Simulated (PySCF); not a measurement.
Predicted microwave data (PBE0-D3(BJ)/def2-SVP geometry optimisation, gas phase in PySCF 2.14.0) for one isomer of C4H5Cl:

```
Rotational constants : A = 12427, B = 2588, C = 2203 MHz
Dipole components    : |μa| = 1.50 D, |μb| = 0.14 D, |μc| = 0.00 D
Inertial defect      : -6.48 u·Å²
κ                    : -0.92
```

Question: Which candidate fits, each taken in the one conformer that was computed?
A. 1-chloro-2-butyne, `CC#CCCl`
B. `C[C@H]1C=C1Cl`
C. `Cl[C@H]1[C@H]2C[C@@H]12`
D. `ClC=C1CC1`
E. `ClC1=CCC1`
F. `[CH:1]#[C:2][CH2:3][CH2:4][Cl:5]` with C2–C3–C4–Cl5 180°

Answer: E. It is ClC1=CCC1, a near-prolate asymmetric top, point group Cs. The candidates at the same level (rigid rotor, commonest isotopes):

| SMILES | A (MHz) | B (MHz) | C (MHz) | μa (D) | μb (D) | μc (D) | Δ (u·Å²) | point group | rotor |
| --- | --- | --- | --- | --- | --- | --- | --- | --- | --- |
| C#CCCCl | 26789 | 1490 | 1437 | 1.26 | 0.38 | 0.00 | -6.35 | Cs | near-prolate asymmetric top |
| Cl[C@H]1[C@H]2C[C@@H]12 | 10437 | 2918 | 2716 | 2.49 | 1.13 | 0.00 | -35.53 | Cs | near-prolate asymmetric top |
| CC#CCCl | 16346 | 1472 | 1374 | 1.95 | 1.07 | 0.01 | -6.40 | – | near-prolate asymmetric top |
| ClC=C1CC1 | 14354 | 2047 | 1836 | 1.75 | 0.43 | 0.00 | -6.82 | Cs | near-prolate asymmetric top |
| C[C@H]1C=C1Cl | 9414 | 2386 | 2037 | 0.83 | 0.44 | 0.14 | -17.38 | C1 | near-prolate asymmetric top |
| ClC1=CCC1 | 12427 | 2588 | 2203 | 1.50 | 0.14 | 0.00 | -6.48 | Cs | near-prolate asymmetric top |

`ClC=C1CC1` has B 21 % too low; `C#CCCCl` has A 116 % too high; `Cl[C@H]1[C@H]2C[C@@H]12` has C 23 % too high; `C[C@H]1C=C1Cl` has A 24 % too low; `CC#CCCl` has B 43 % too low. In the right answer the mirror of this Cs structure is the ab plane, so μc vanishes by symmetry. No structure here is proved a minimum.

Time and hardware: 6 timed runs behind this (PBE0-D3(BJ)/def2-SVP geometry optimisation; inputs of 10 atoms) took 8.5 to 24 s of wall time each (median 14 s), on one thread of Intel Xeon Platinum 8488C (where recorded). Some hosts were shared with other jobs.
